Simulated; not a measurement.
## What a trial cell of NiS3 relaxes into

All numbers below come from an electronic-structure code, DFT PBE, scalar-relativistic, plane waves, PAW. Cutoff 420 eV, Γ-centred k mesh, Gaussian smearing, no spin polarisation in the final step.

The start puts NiS3 on the Ni3Sn (D0_19) structure type (P6_3/mmc, No. 194), with Ni in place of Sn, S in place of Ni, at a guessed volume.

```yaml
crystal:
  lattice:
    - [5.96874, 0.00000, 0.00000]
    - [-2.98437, 5.16908, 0.00000]
    - [0.00000, 0.00000, 4.79083]
  atoms:
    - { symbol: Ni, position: [0.33333, 0.66667, 0.25000] }
    - { symbol: Ni, position: [0.66667, 0.33333, 0.75000] }
    - { symbol: S, position: [0.83300, 0.66600, 0.25000] }
    - { symbol: S, position: [0.16700, 0.83300, 0.75000] }
    - { symbol: S, position: [0.33400, 0.16700, 0.25000] }
    - { symbol: S, position: [0.16700, 0.33400, 0.75000] }
    - { symbol: S, position: [0.83300, 0.16700, 0.25000] }
    - { symbol: S, position: [0.66600, 0.83300, 0.75000] }
```

Steps on the 3×3×4 mesh (8 atoms). 12 of 15 steps are shown, and the free energy counts from the last. Trial steps that were taken back and renewals of the plane-wave basis can be among the rows.

```tsv
step	ΔF (meV/atom)	V (Å³/atom)	P (GPa)	largest force component (eV/Å)
1	821.7	18.48	-12.71	0.726
2	632.5	16.30	-8.01	0.856
4	423.6	14.41	7.51	0.341
5	341.5	14.85	10.06	1.109
6	208.4	15.75	3.14	0.254
7	117.5	15.99	4.32	0.286
9	31.6	17.16	0.88	0.064
10	28.4	17.39	-0.81	0.080
11	27.9	17.29	0.01	0.003
12	9.1	17.29	1.64	0.011
14	0.1	18.40	0.05	0.012
15	0.0	18.40	0.06	0.012
```

Steps on the 3×3×6 mesh (8 atoms). 4 of 5 steps are shown, and the free energy counts from the last.

```
step  ΔF (meV/atom) V (Å³/atom) P (GPa) largest force component (eV/Å)
   1            4.9        18.40     0.11                           0.104
   2            1.2        19.13    -0.45                           0.117
   4            0.1        19.50    -0.05                           0.013
   5            0.0        19.50    -0.04                           0.014
```

A final relaxation ran on a 6×6×12 mesh. The relaxed crystal, P6_3/mmc (No. 194):

```
Ni S
1.0
     7.47022    0.00000    0.00000
    -3.73511    6.46940    0.00000
     0.00000    0.00000    3.18948
Ni S
2 6
Direct
  0.33333 0.66667 0.25000
  0.66667 0.33333 0.75000
  0.78807 0.57614 0.25000
  0.21193 0.78807 0.75000
  0.42386 0.21193 0.25000
  0.21193 0.42386 0.75000
  0.78807 0.21193 0.25000
  0.57614 0.78807 0.75000
```

For NiS3, the volume per atom is 19.3 Å³. The density is 3.3 g/cm³, the energy over the elements is 0.28 eV/atom and the gap on the 6×6×12 mesh is 0 eV (a metal).

Energies over the elements count from the elements' standard structures at the same level, with no empirical corrections.

The final run used a 6×6×12 mesh on its 8-atom cell and 0.10 eV smearing. The k mesh leaves about 4 meV/atom of noise in metals. No dispersion correction is applied, so the spacing between layers, chains or molecules is poorly fixed, and with it the volume and density.

Symmetry constrained the relaxation, so the result can be a saddle point.

Cost: 4 runs of about 5.4 core-minutes in all, on Arm Neoverse V1 (shared hosts).